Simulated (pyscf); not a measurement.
H₃C–SiH: [singlet] + H• → [H₂C=SiH]• + H₂ (hydrogen abstraction; doublet surface; C–H broken, H–H formed). Structures and frequencies: ωB97X-D3(BJ)/def2-SVP in PySCF. Energies in eV from the separated reactants.

| level | barrier | reaction energy |
|---|---|---|
| ωB97X-D3(BJ)/def2-TZVP | … | -0.55 |
| PBE/def2-TZVP | -0.01 | -0.77 |
| r²SCAN/def2-TZVP | … | … |
| PBE0-D3(BJ)/def2-TZVP | 0.15 | -0.64 |
| M06-2X/def2-TZVP | 0.36 | -0.68 |
| HF/def2-TZVP | 0.64 | -0.48 |

Problem. Some entries are withheld; supply them.

Solution. 
- ωB97X-D3(BJ)/def2-TZVP, barrier: 0.34
- r²SCAN/def2-TZVP, barrier: -0.07
- r²SCAN/def2-TZVP, reaction energy: -0.94

At PBE and r²SCAN the saddle geometry, located at ωB97X-D3(BJ) alone, lies under the separated reactants; the other levels put it above them. The HF reaction energy rests on a strongly spin-contaminated product radical (⟨S²⟩ 1.18 against 0.75 for a pure doublet). One saddle was located; it need not be the lowest between these sides. The angle at the transferred H is 166°.
